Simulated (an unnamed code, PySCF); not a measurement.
Species: NO₂ (charge 0, doublet). It need not be the lowest isomer of its formula. 
Structure (B3LYP-D3(BJ)/def2-TZVP (unnamed code) minimum search):
```
N
O 1 1.1906
O 1 1.1906 2 134.41
```
Charge 0, spin multiplicity 2.

Property: vertical ionisation energy (to the singlet state of charge +1; each state is the SCF solution reached for its spin; for the singlet the Hartree-Fock reference is unstable and T1 is 0.027), in eV. Correlated levels leave the core frozen unless marked. Open shells are spin-unrestricted. Spin-orbit coupling is left out. Non-relativistic. Basis-set limits of correlation are two-point, X^-3; Hartree-Fock from the larger set. The bracket is a focal-point correction in the basis named.

RI-MP2/CBS(aug-cc-pVTZ,aug-cc-pVQZ)+[CCSD(T)-MP2]/aug-cc-pVTZ (unnamed code) gives 11.18 eV.

**Question.** Another calculation gave 11.10 eV. Which level was it?
A) B3LYP/def2-TZVPD (unnamed code)
B) SVWN5/def2-TZVPD (unnamed code)
C) M06-2X/def2-TZVPD (PySCF)
D) B2PLYP/def2-TZVPD (unnamed code)

**Answer.** D, B2PLYP/def2-TZVPD (unnamed code). The others give 11.66 (B3LYP), 11.82 (M06-2X), 11.27 (SVWN5) eV.
